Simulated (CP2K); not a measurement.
# revPBE-D4/TZV2P-GTH (core potential, ngrids 4) run of BSiH5Cl− (SMILES [BH3-][SiH2]Cl)

What is the energy difference between two shapes of BSiH5Cl− at revPBE-D4/TZV2P-GTH (core potential, ngrids 4)? 

The results are computed with CP2K 2026.2.

2 further runs of the same task are left out: 2 set aside as unsound or not needed.

## 1. Starting point

BSiH5Cl−: 8 atoms, total charge -1, spin state singlet. SMILES: `[BH3-][SiH2]Cl`. The coordinates come from a GFN2-xTB relaxation.

Bond lengths: B1–Si2 1.964 Å, Si2–Cl3 2.144 Å, B1–H4 1.217 Å, B1–H5 1.217 Å, B1–H6 1.227 Å, Si2–H7 1.493 Å, Si2–H8 1.494 Å. Some angles: B1–Si2–Cl3 119.7°, B1–Si2–H7 121.7°, B1–Si2–H8 121.7°, Cl3–Si2–H7 94.9°, Cl3–Si2–H8 94.9°, Si2–B1–H4 112.3°, Si2–B1–H5 112.4°, Si2–B1–H6 105.9°, H7–Si2–H8 97.4°, H4–B1–H5 109.2°.

## 2. A single-point energy at revPBE-D4/TZV2P-GTH (core potential, ngrids 4)

mol.inp reads:

```
&GLOBAL
 PROJECT mol
 RUN_TYPE ENERGY
 PRINT_LEVEL MEDIUM
&END GLOBAL

&FORCE_EVAL
 METHOD Quickstep
 &DFT
  BASIS_SET_FILE_NAME GTH_BASIS_SETS
  POTENTIAL_FILE_NAME GTH_POTENTIALS
  CHARGE -1
  ! Quickstep
  &QS
   METHOD GAPW
   EPS_DEFAULT 1.0E-10
  &END QS
  ! real-space grids
  &MGRID
   CUTOFF 250
   REL_CUTOFF 50
   NGRIDS 4
  &END MGRID
  ! isolated system
  &POISSON
   PERIODIC NONE
   POISSON_SOLVER MULTIPOLE
  &END POISSON
  ! SCF settings
  &SCF
   SCF_GUESS ATOMIC
   EPS_SCF 1.0E-07
   MAX_SCF 150
   ADDED_MOS 3
   &DIAGONALIZATION
    ALGORITHM STANDARD
   &END DIAGONALIZATION
   &MIXING
    METHOD PULAY_MIXING
    ALPHA 0.2
    NBUFFER 8
   &END MIXING
  &END SCF
  &XC
   &XC_FUNCTIONAL
    &PBE
     PARAMETRIZATION REVPBE
    &END PBE
   &END XC_FUNCTIONAL
   &VDW_POTENTIAL
    POTENTIAL_TYPE PAIR_POTENTIAL
    &PAIR_POTENTIAL
     TYPE DFTD4
     REFERENCE_FUNCTIONAL revPBE
    &END PAIR_POTENTIAL
   &END VDW_POTENTIAL
  &END XC
  ! extra output
  &PRINT
   &MOMENTS
    PERIODIC F
    REFERENCE COM
    MAX_MOMENT 1
   &END MOMENTS
   &MO ON
    ENERGIES T
    OCCUPATION_NUMBERS T
    NDIGITS 6
    &EACH
     QS_SCF 0
    &END EACH
    ADD_LAST NUMERIC
   &END MO
   &HIRSHFELD OFF
   &END HIRSHFELD
  &END PRINT
 &END DFT
 &SUBSYS
  ! vacuum box
  &CELL
   ABC 13.7 14.3 12.4
   PERIODIC NONE
  &END CELL
  &COORD
   B      0.867510     0.762590     0.000560
   Si    -0.677200    -0.448850     0.041550
   Cl    -0.450770    -2.482050    -0.598760
   H      1.298070     0.924190    -1.126120
   H      1.771250     0.386630     0.723660
   H      0.460270     1.842490     0.418370
   H     -1.370130    -0.792710     1.318910
   H     -1.899000    -0.192280    -0.778170
  &END COORD
  &TOPOLOGY
   &CENTER_COORDINATES
   &END CENTER_COORDINATES
  &END TOPOLOGY
  &KIND B
   BASIS_SET TZV2P-GTH-q3
   POTENTIAL GTH-PADE-q3
  &END KIND
  &KIND Si
   BASIS_SET TZV2P-GTH-q4
   POTENTIAL GTH-PADE-q4
  &END KIND
  &KIND Cl
   BASIS_SET TZV2P-GTH-q7
   POTENTIAL GTH-PADE-q7
  &END KIND
  &KIND H
   BASIS_SET TZV2P-GTH-q1
   POTENTIAL GTH-PADE-q1
  &END KIND
 &END SUBSYS
&END FORCE_EVAL
```

Command:

```sh
OMP_NUM_THREADS=1 cp2k.psmp -i mol.inp > mol.out 2>&1
```

Log:

```text
CP2K| version string:                                       CP2K version 2026.2
[...]
 GLOBAL| Method name                                                        CP2K
[...]
 GLOBAL| Run type                                                         ENERGY
[...]
 DFT| Spin restricted Kohn-Sham (RKS) calculation                            RKS
 DFT| Multiplicity                                                             1
[...]
 DFT| Charge                                                                  -1
[...]
 FUNCTIONAL| PBE:
[...]
 QS| Method:                                                                GAPW
[...]
 QS| Density cutoff [a.u.]:                                                125.0
[...]
 QS| Relative density cutoff [a.u.]:                                        25.0
[...]
                             - Atoms:                                          8
[...]
                             - Spherical basis functions:                    111
[...]
 Number of electrons:                                                         20
[...]
     1 NoMix/Diag. 0.20E+00    2.4     1.04317211       -24.7554022057 -2.48E+01
[...]
    27 Pulay/Diag. 0.20E+00    2.6     0.00000010       -24.9584951365  6.35E-09
  *** SCF run converged in    27 steps ***
[...]
  Overlap energy of the core charge distribution:               0.00000546036717
  Self energy of the core charge distribution:                -56.87497163102439
  Core Hamiltonian energy:                                     14.62339270542542
  Hartree energy:                                              23.85515751265331
  Exchange-correlation energy:                                 -7.19002415408302
  Dispersion energy:                                           -0.01958378052245
[...]
                     Mulliken Population Analysis
 #  Atom  Element  Kind  Atomic population                           Net charge
       1     B        1          3.432372                             -0.432372
       2     Si       2          3.489767                              0.510233
       3     Cl       3          7.477893                             -0.477893
       4     H        4          1.090152                             -0.090152
       5     H        4          1.090753                             -0.090753
       6     H        4          1.085304                             -0.085304
       7     H        4          1.166553                             -0.166553
       8     H        4          1.167205                             -0.167205
 # Total charge                             20.000000                 -1.000000
[...]
  Dipole moment [Debye]
    X= -0.2530209E+01 Y= -0.3847153E+01 Z= -0.4655761E+00  Total=      4.6280995
 ENERGY| Total FORCE_EVAL ( QS ) energy [hartree]            -24.958495136451489
[...]
```

Run time: 81 s. Hardware: 1 thread of AMD EPYC 7R13 (Zen 3), shared host; peak memory 1.7 GiB.

## 3. The distorted shape

run.inp reads:

```
&GLOBAL
 PROJECT_NAME run
 RUN_TYPE ENERGY
 PRINT_LEVEL MEDIUM
&END GLOBAL

&FORCE_EVAL
 METHOD Quickstep
 &DFT
  BASIS_SET_FILE_NAME GTH_BASIS_SETS
  POTENTIAL_FILE_NAME GTH_POTENTIALS
  CHARGE -1
  # Quickstep
  &QS
   METHOD GAPW
   EPS_DEFAULT 1.0E-10
  &END QS
  &MGRID
   CUTOFF 250
   REL_CUTOFF 50
   NGRIDS 4
  &END MGRID
  # cluster boundary conditions
  &POISSON
   PERIODIC NONE
   POISSON_SOLVER MULTIPOLE
  &END POISSON
  # SCF settings
  &SCF
   SCF_GUESS ATOMIC
   EPS_SCF 1.0E-07
   MAX_SCF 150
   ADDED_MOS 3
   &DIAGONALIZATION
    ALGORITHM STANDARD
   &END DIAGONALIZATION
   &MIXING
    METHOD PULAY_MIXING
    ALPHA 0.2
    NBUFFER 8
   &END MIXING
  &END SCF
  &XC
   &XC_FUNCTIONAL
    &PBE
     PARAMETRIZATION REVPBE
    &END PBE
   &END XC_FUNCTIONAL
   &VDW_POTENTIAL
    POTENTIAL_TYPE PAIR_POTENTIAL
    &PAIR_POTENTIAL
     TYPE DFTD4
     REFERENCE_FUNCTIONAL revPBE
    &END PAIR_POTENTIAL
   &END VDW_POTENTIAL
  &END XC
  &PRINT
   &MOMENTS
    PERIODIC F
    REFERENCE COM
    MAX_MOMENT 1
   &END MOMENTS
   &MO ON
    ENERGIES T
    OCCUPATION_NUMBERS T
    NDIGITS 6
    &EACH
     QS_SCF 0
    &END EACH
    ADD_LAST NUMERIC
   &END MO
   &HIRSHFELD OFF
   &END HIRSHFELD
  &END PRINT
 &END DFT
 # structure
 &SUBSYS
  # box in angstrom
  &CELL
   ABC 13.6 14.4 12.5
   PERIODIC NONE
  &END CELL
  &COORD
   B      0.837561     0.678421    -0.094195
   Si    -0.685457    -0.245014     0.242721
   Cl    -0.551385    -2.505372    -0.631400
   H      1.189749     0.892894    -1.022288
   H      1.729390     0.415313     0.816445
   H      0.487762     1.899465     0.402650
   H     -1.275776    -0.828152     1.509391
   H     -1.912579    -0.171451    -0.717902
  &END COORD
  &TOPOLOGY
   &CENTER_COORDINATES
   &END CENTER_COORDINATES
  &END TOPOLOGY
  &KIND B
   BASIS_SET TZV2P-GTH-q3
   POTENTIAL GTH-PADE-q3
  &END KIND
  &KIND Si
   BASIS_SET TZV2P-GTH-q4
   POTENTIAL GTH-PADE-q4
  &END KIND
  &KIND Cl
   BASIS_SET TZV2P-GTH-q7
   POTENTIAL GTH-PADE-q7
  &END KIND
  &KIND H
   BASIS_SET TZV2P-GTH-q1
   POTENTIAL GTH-PADE-q1
  &END KIND
 &END SUBSYS
&END FORCE_EVAL
```

Command:

```sh
OMP_NUM_THREADS=1 cp2k.psmp -i run.inp -o run.out
```

Log, cut to the lines that bear on the results:

```text
CP2K| version string:                                       CP2K version 2026.2
[...]
 GLOBAL| Method name                                                        CP2K
[...]
 GLOBAL| Run type                                                         ENERGY
[...]
 DFT| Spin restricted Kohn-Sham (RKS) calculation                            RKS
 DFT| Multiplicity                                                             1
[...]
 DFT| Charge                                                                  -1
[...]
 FUNCTIONAL| PBE:
[...]
 QS| Method:                                                                GAPW
[...]
 QS| Density cutoff [a.u.]:                                                125.0
[...]
 QS| Relative density cutoff [a.u.]:                                        25.0
[...]
                             - Atoms:                                          8
[...]
                             - Spherical basis functions:                    111
[...]
 Number of electrons:                                                         20
[...]
     1 NoMix/Diag. 0.20E+00    2.1     1.26932226       -24.6688754297 -2.47E+01
[...]
    29 Pulay/Diag. 0.20E+00    3.7     0.00000003       -24.9088439954 -4.58E-09
  *** SCF run converged in    29 steps ***
[...]
  Overlap energy of the core charge distribution:               0.00009279421319
  Self energy of the core charge distribution:                -56.87497163102439
  Core Hamiltonian energy:                                     14.59959621701656
  Hartree energy:                                              23.90325402939903
  Exchange-correlation energy:                                 -7.16534203477608
  Dispersion energy:                                           -0.02014861370264
[...]
                     Mulliken Population Analysis
 #  Atom  Element  Kind  Atomic population                           Net charge
       1     B        1          3.460479                             -0.460479
       2     Si       2          3.636830                              0.363170
       3     Cl       3          7.551608                             -0.551608
       4     H        4          0.923686                              0.076314
[...]
  Dipole moment [Debye]
    X= -0.2209830E+01 Y= -0.1480856E+01 Z=  0.3825601E+00  Total=      2.6874958
 ENERGY| Total FORCE_EVAL ( QS ) energy [hartree]            -24.908843995359376
[...]
```

It took 90 s on 1 thread of AMD EPYC 7R13 (Zen 3), shared host; peak memory 1.7 GiB.

## 4. What came out

At revPBE-D4/TZV2P-GTH (core potential, ngrids 4):

| quantity | value |
| --- | --- |
| first shape: total energy | -24.95850 Eh |
| first shape: HOMO energy | -1.41 eV |
| first shape: LUMO energy | 3.83 eV |
| first shape: HOMO–LUMO gap (to an unbound level, set by the basis) | 5.24 eV |
| first shape: dispersion energy | -51.42 kJ/mol |
| distorted shape: total energy | -24.90884 Eh |
| distorted shape: HOMO energy | -1.53 eV |
| distorted shape: LUMO energy | 3.03 eV |
| distorted shape: HOMO–LUMO gap (to an unbound level, set by the basis) | 4.56 eV |
| distorted shape: dispersion energy | -52.90 kJ/mol |
| energy change with the atoms displaced | 1.351 eV |

With the atoms displaced the energy rises by 1.35 eV (130 kJ/mol). The first shape isn't relaxed at this level, so the change isn't measured from a minimum.
